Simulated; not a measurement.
Program: an electronic-structure code.

Input file:

```yaml
crystal:
  periodic: [false, false, false]
  atoms:
    - { symbol: B, position_ang: [0.046602, -0.153453, 0.267195] }
    - { symbol: C, position_ang: [-0.07178, 0.203023, 1.82842] }
    - { symbol: H, position_ang: [-1.077651, 0.01892, 2.27104] }
    - { symbol: H, position_ang: [0.680753, -0.302662, 2.476605] }
    - { symbol: H, position_ang: [0.114078, 1.292316, 1.953735] }
    - { symbol: H, position_ang: [1.172337, -0.093429, -0.220758] }
    - { symbol: H, position_ang: [-0.847163, 0.275626, -0.45872] }
    - { symbol: O, position_ang: [-0.252011, -1.849764, 0.162831] }
    - { symbol: H, position_ang: [-1.13225, -1.988377, 0.569337] }
    - { symbol: H, position_ang: [0.376185, -2.2686, 0.787015] }
basis:
  gaussian: { orbitals: def2-SVP }
hamiltonian:
  xc: pbe
  dispersion: d4
neb:
  order_check: false
  images: 9
  f_tol: 0.2
  max_iterations: 8
  final_atoms:
    - { symbol: B, position: [-0.00281617, -0.58427622, -0.78356855] }
    - { symbol: C, position: [0.00750309, -0.02713372, 2.64855285] }
    - { symbol: H, position: [-0.90070327, 0.19290061, 3.24029483] }
    - { symbol: H, position: [0.88537196, -0.07233899, 3.31950899] }
    - { symbol: H, position: [0.16124291, 0.77230232, 1.89914273] }
    - { symbol: H, position: [1.13149083, -0.15788497, -0.88086335] }
    - { symbol: H, position: [-0.98898887, 0.12950596, -0.88565113] }
    - { symbol: O, position: [-0.12325418, -1.91841169, -0.56304226] }
    - { symbol: H, position: [-1.0525278, -2.20306202, -0.49015257] }
    - { symbol: H, position: [-0.10821849, -0.99800129, 2.13247845] }
  initial_path: idpp
```

Run as:

```bash
$ dft run input.yaml --threads 1 --pin off --max-ram 2048MiB --backend cpu --events-out ev --progress --plain --runs-dir out
```

Q: What happens when this is run?

A: The input was rejected before any iteration.

```
Error: 10 input errors — fix all and re-run
  1. invalid value for `neb.final_atoms`: atom 0 takes position alone, and under basis.gaussian position_ang alone
  2. invalid value for `neb.final_atoms`: atom 1 takes position alone, and under basis.gaussian position_ang alone
  3. invalid value for `neb.final_atoms`: atom 2 takes position alone, and under basis.gaussian position_ang alone
  4. invalid value for `neb.final_atoms`: atom 3 takes position alone, and under basis.gaussian position_ang alone
  5. invalid value for `neb.final_atoms`: atom 4 takes position alone, and under basis.gaussian position_ang alone
  6. invalid value for `neb.final_atoms`: atom 5 takes position alone, and under basis.gaussian position_ang alone
  7. invalid value for `neb.final_atoms`: atom 6 takes position alone, and under basis.gaussian position_ang alone
  8. invalid value for `neb.final_atoms`: atom 7 takes position alone, and under basis.gaussian position_ang alone
  9. invalid value for `neb.final_atoms`: atom 8 takes position alone, and under basis.gaussian position_ang alone
 10. invalid value for `neb.final_atoms`: atom 9 takes position alone, and under basis.gaussian position_ang alone
```

The PBE-D4/def2-SVP path search behind this (10 atoms in its input) lasted 0.02 s of wall time on one thread of Arm Neoverse V2. The host was shared with other jobs. The program was a development build.
